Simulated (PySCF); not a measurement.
# One shape, several levels: C5H7N (SMILES Cn1cccc1)

We compute a comparison of 6 runs (B3LYP/6-31G*, BLYP/6-31G*, CAM-B3LYP/6-31G*, M06-2X/6-31G*, PBE/6-31G*, r2SCAN/6-31G*) of C5H7N. 

The calculation is run with PySCF 2.14.0.

### Step 1. The structure to begin with

The species is C5H7N (13 atoms), meant as a singlet with charge 0. As SMILES, `Cn1cccc1`. One bond was lengthened or shortened from a relaxed shape.

Bond lengths: C1–N2 1.434 Å, N2–C3 1.358 Å, C3–C4 1.368 Å, C4–C5 1.407 Å, N2–C6 1.358 Å, C5–C6 1.368 Å, C1–H7 1.095 Å, C1–H8 1.254 Å, C1–H9 1.090 Å, C3–H10 1.073 Å, C4–H11 1.072 Å, C5–H12 1.072 Å, C6–H13 1.073 Å. Some angles: C1–N2–C3 125.6°, C1–N2–C6 125.6°, C3–N2–C6 108.7°, N2–C3–C4 108.7°, C3–C4–C5 107.0°, C4–C5–C6 107.0°, N2–C6–C5 108.7°, N2–C1–H7 111.1°, N2–C1–H8 109.9°, N2–C1–H9 109.9°.

### Step 2. The energy at B3LYP/6-31G(d) (spherical functions) (run 1)

Contents of calc.py:

```python
from pyscf import gto, dft

mol = gto.M(
    atom='''
C       -0.226556      -0.631344       1.683212
N       -0.050356      -0.028994       0.393572
C        0.456084      -0.646074      -0.705268
C        0.518164       0.261076      -1.727778
C        0.033234       1.482436      -1.223868
C       -0.304196       1.269106       0.084862
H        0.676124      -0.527174       2.294422
H       -0.479490      -1.852360       1.552220
H       -1.055086      -0.153114       2.205972
H        0.729074      -1.683304      -0.681088
H        0.867374       0.073386      -2.724108
H       -0.058396       2.405196      -1.762358
H       -0.710146       1.941866       0.815182
''',
    max_memory=1860,
    charge=0,
    verbose=3,
    spin=0,
    basis='6-31g*',
)

mf = dft.RKS(mol, xc='b3lyp')
mf.grids.level = 5
mf.conv_tol = 1e-10
mf.kernel()
if not mf.converged:
    mf = mf.newton().run(mf.mo_coeff, mf.mo_occ)

etot = mf.e_tot
print(f'total energy: {etot:.8f} hartree')
```

The run is started by

```
OMP_NUM_THREADS=1 python calc.py
```

The program printed:

```text
converged SCF energy = -249.459514119586
total energy: -249.45951412 hartree
```

Run time: 39 s. Hardware: 1 thread of Intel Xeon at 2.70GHz, shared host; peak memory 0.51 GiB.

### Step 3. A single-point energy at BLYP/6-31G(d) (spherical functions) (run 2)

Contents of input.py:

```python
from pyscf import gto, dft

mol = gto.Mole()
mol.atom = [
    ('C', (-0.226556, -0.631344, 1.683212)),
    ('N', (-0.050356, -0.028994, 0.393572)),
    ('C', (0.456084, -0.646074, -0.705268)),
    ('C', (0.518164, 0.261076, -1.727778)),
    ('C', (0.033234, 1.482436, -1.223868)),
    ('C', (-0.304196, 1.269106, 0.084862)),
    ('H', (0.676124, -0.527174, 2.294422)),
    ('H', (-0.479490, -1.852360, 1.552220)),
    ('H', (-1.055086, -0.153114, 2.205972)),
    ('H', (0.729074, -1.683304, -0.681088)),
    ('H', (0.867374, 0.073386, -2.724108)),
    ('H', (-0.058396, 2.405196, -1.762358)),
    ('H', (-0.710146, 1.941866, 0.815182)),
]
mol.basis = '6-31g*'
mol.max_memory = 1860
mol.verbose = 3
mol.build()

mf = dft.RKS(mol)
mf.xc = 'blyp'
mf.conv_tol = 1e-10
mf.grids.level = 5
mf.kernel()
if not mf.converged:
    mf = mf.newton().run(mf.mo_coeff, mf.mo_occ)

e_tot = mf.e_tot
print(f'total energy: {e_tot:.8f} hartree')
```

The run is started by

```
OMP_NUM_THREADS=1 python input.py
```

The program printed:

```text
converged SCF energy = -249.33626232756
total energy: -249.33626233 hartree
```

Wall time 35 s (1 thread of Intel Xeon at 2.70GHz, shared host); peak memory 0.51 GiB.

Runs 3 to 5 aren't shown in full; the table further down has their settings and results.

### Step 4. The energy at r2SCAN/6-31G(d) (spherical functions) (run 6)

Contents of calc.py:

```python
from pyscf import gto, dft

molecule = gto.Mole()
molecule.atom = '''
C     -0.226556    -0.631344     1.683212
N     -0.050356    -0.028994     0.393572
C      0.456084    -0.646074    -0.705268
C      0.518164     0.261076    -1.727778
C      0.033234     1.482436    -1.223868
C     -0.304196     1.269106     0.084862
H      0.676124    -0.527174     2.294422
H     -0.479490    -1.852360     1.552220
H     -1.055086    -0.153114     2.205972
H      0.729074    -1.683304    -0.681088
H      0.867374     0.073386    -2.724108
H     -0.058396     2.405196    -1.762358
H     -0.710146     1.941866     0.815182
'''
molecule.verbose = 4
molecule.max_memory = 1860
molecule.basis = '6-31g*'
molecule.build()

calc0 = dft.RKS(molecule)
calc0.xc = 'r2scan'
calc0.conv_tol = 1e-10
calc0.grids.level = 5
calc0.kernel()
if not calc0.converged:
    calc0 = calc0.newton().run(calc0.mo_coeff, calc0.mo_occ)

e_final = calc0.e_tot
print(f'total energy: {e_final:.8f} hartree')
```

The run is started by

```
OMP_NUM_THREADS=1 python calc.py
```

The program printed:

```text
PySCF version 2.14.0

[... 86 lines left out ...]
converged SCF energy = -249.306214385107
total energy: -249.30621439 hartree
```

Wall time 70 s (1 thread of Intel Xeon at 2.70GHz, shared host); peak memory 0.56 GiB.

### Step 5. The series

```csv
run,level,energy (Eh),dipole moment (D),HOMO energy (eV),LUMO energy (eV),wall time
1,B3LYP/6-31G* (spherical functions),-249.459514,1.98,-5.43,1.29,39 s
2,BLYP/6-31G* (spherical functions),-249.336262,1.96,-4.39,0.68,35 s
3,CAM-B3LYP/6-31G* (spherical functions),-249.316754,2.03,-6.93,2.69,55 s
4,M06-2X/6-31G* (spherical functions),-249.345958,2.06,-6.85,2.42,58 s
5,PBE/6-31G* (spherical functions),-249.133689,2.01,-4.62,0.52,35 s
6,r2SCAN/6-31G* (spherical functions),-249.306214,2.02,-4.85,0.67,70 s
```

### Step 6. Outcome

```
            quantity          value
 run 6: total energy  -249.30621 Eh
run 6: dipole moment         2.02 D
  run 6: HOMO energy       -4.85 eV
  run 6: LUMO energy        0.67 eV
run 6: HOMO–LUMO gap        5.52 eV
```

In words: The dipole moment (its size) runs from 1.96 D (BLYP/6-31G*) to 2.06 D (M06-2X/6-31G*). The HOMO–LUMO gap runs from 5.07 eV (BLYP/6-31G*) to 9.61 eV (CAM-B3LYP/6-31G*). Totals of different functionals can't be ranked against each other. All runs together took 4.9 min, the longest 70 s.
